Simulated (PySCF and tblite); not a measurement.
Values are calculated unless marked as measured or tabulated.
System: C₃H₁₀N₂, numbered as in [CH3:1][NH:2][N:3]([CH3:4])[CH3:5].

Motion: pyramidal inversion at N2. GFN2-xTB gives an electronic barrier of 5.3 kcal/mol.

(1) What does PBE0/pcSseg-1 + D3(BJ) give on B3LYP-D3(BJ)/def2-SVP geometries?

(2) And the level of the geometries itself, B3LYP-D3(BJ)/def2-SVP?

Programs: tblite and PySCF.

## Answers

(1) A barrier of 6.1 kcal/mol, 0.8 above the tight-binding barrier (from unrounded values) and, with GFN2-xTB thermal terms, ΔG‡(298 K) = 4.9 kcal/mol and k = 1.7×10⁹ s⁻¹ (1 equivalent path).

(2) 5.4 kcal/mol.

Timing: the calculation behind this (15 atoms in its input) needed 1.7 min on one thread of Intel Xeon 6975P-C, with a peak memory of 0.67 GiB. The host was shared, so the time is rough.
